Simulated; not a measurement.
A run for the program: R-CCSD(T)/aug-cc-pV(Q+d)Z on H2S (SMILES S). Files ending in .json are basis or fitting sets from the Basis Set Exchange.

Input:
```yaml
crystal:
  periodic: [false, false, false]
  atoms:
    - {symbol: S, position_ang: [0.28024048, 0.42925342, 3.03908442]}
    - {symbol: H, position_ang: [-0.85092777, -0.29504506, 3.01625194]}
    - {symbol: H, position_ang: [1.05025813, -0.66216705, 3.18243003]}
basis:
  gaussian:
    orbitals: aug-cc-pV_Q+d_Z.json
magnetization: {spin_polarized: false}
correlation: {method: ccsd_t, electrons: outside_noble_gas}
scf: {lower_state_search: off}
```

The head of its log:

```
WARN dft: RAYON_NUM_THREADS=2 ignored (pool sized by the plan → 2); use --threads N
Functional definition: HF
these checks for a lower state are left out or cut short: stability, starts, cluster_reference, orbital_swaps, neighbouring_geometries, increment
integrals: 0.62 GiB planned
1072 factors; integrals over basis functions are off by at most 1.5e-3 eV
mean field: 0.42 GiB planned
mean field evaluation 1: about -10849.1231 eV, gradient 1.1e1 eV
mean field evaluation 2: about -10849.1232 eV, gradient 1.1e1 eV
mean field evaluation 4: about -10849.6869 eV, gradient 1.5e0 eV
mean field evaluation 8: about -10849.7021 eV, gradient 2.9e-5 eV
mean field -10849.70211419 eV, -398.7191985042 hartree, gradient 1.3e-6 eV, S^2 0.000000; 0 other end points of the search recorded, 0 dependent functions left out
5 core orbitals not correlated
reference -10849.70211419 eV, -398.7191985042 hartree; 4, 4 occupied and 172, 172 virtual orbitals, 1072 factors
```

Question: Give the final energy of this run.

Answer: -398.9590 hartree (reference determinant -398.7192, T1 diagnostic 0.010).
